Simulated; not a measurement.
Input file for the program: R-CCSD(T)/aug-cc-pV(D+d)Z on NH3 (SMILES N) with ghost functions, monomers drawn apart or pushed together. Files ending in .json are basis or fitting sets from the Basis Set Exchange.

Input:
```yaml
crystal:
  periodic: [false, false, false]
  atoms:
    - {symbol: N, position_ang: [0.08141715, -0.08459136, 0.02662002]}
    - {symbol: H, position_ang: [0.71660553, 0.69713029, -0.08731696]}
    - {symbol: H, position_ang: [0.50144824, -0.88624045, -0.42973354]}
    - {symbol: H, position_ang: [-0.76990162, 0.13822243, -0.47619660]}
basis:
  gaussian:
    orbitals: aug-cc-pV_D+d_Z.json
    ghost_atoms:
      - {symbol: O, position_ang: [1.19050234, 1.00873069, 3.28104245]}
      - {symbol: C, position_ang: [0.41387312, 0.22684228, 3.62882545]}
      - {symbol: S, position_ang: [-0.62541458, -0.81964651, 4.14161885]}
magnetization: {spin_polarized: false}
correlation: {method: ccsd_t, electrons: outside_noble_gas}
scf: {lower_state_search: off}
```

It printed:

```
WARN dft: RAYON_NUM_THREADS=2 ignored (pool sized by the plan → 2); use --threads N
Functional definition: HF
these checks for a lower state are left out or cut short: stability, starts, cluster_reference, orbital_swaps, neighbouring_geometries, increment
integrals: 0.22 GiB planned
920 factors; integrals over basis functions are off by at most 1.0e-3 eV
mean field: 0.19 GiB planned
mean field evaluation 1: about -1527.4388 eV, gradient 3.1e1 eV
mean field evaluation 2: about -1527.4385 eV, gradient 3.1e1 eV
mean field evaluation 4: about -1529.4160 eV, gradient 1.6e0 eV
mean field evaluation 8: about -1529.4276 eV, gradient 6.5e-4 eV
mean field -1529.42763467 eV, -56.2054288909 hartree, gradient 2.6e-6 eV, S^2 0.000000; 0 other end points of the search recorded, 0 dependent functions left out
1 core orbitals not correlated
reference -1529.42763467 eV, -56.2054288909 hartree; 4, 4 occupied and 123, 123 virtual orbitals, 920 factors
second order -5.42996146 eV of doubles, -0.00000000 eV of singles
coupled cluster: 0.62 GiB planned
cycle   1  -5.68810297 eV  change   -2.6e-1 eV  update   4.4e-2
cycle   2  -5.81369127 eV  change   -1.3e-1 eV  update   1.3e-2
cycle   3  -5.83920118 eV  change   -2.6e-2 eV  update   5.5e-3
cycle   4  -5.83847552 eV  change    7.3e-4 eV  update   1.3e-3
cycle   5  -5.83840821 eV  change    6.7e-5 eV  update   4.9e-4
cycle   6  -5.83842397 eV  change   -1.6e-5 eV  update   1.5e-4
cycle   7  -5.83838498 eV  change    3.9e-5 eV  update   6.4e-5
cycle   8  -5.83837207 eV  change    1.3e-5 eV  update   2.7e-5
cycle   9  -5.83837171 eV  change    3.6e-7 eV  update   1.1e-5
cycle  10  -5.83837050 eV  change    1.2e-6 eV  update   3.7e-6
perturbative correction -0.14909263 eV, -0.0054790531 hartree
Total energy: -1535.41509780 eV, -56.4254641025 hartree
Checks for a lower state left out: stability, starts, cluster_reference, orbital_swaps, neighbouring_geometries, increment
```

The run converged.

Cost: roughly 10 core-seconds.
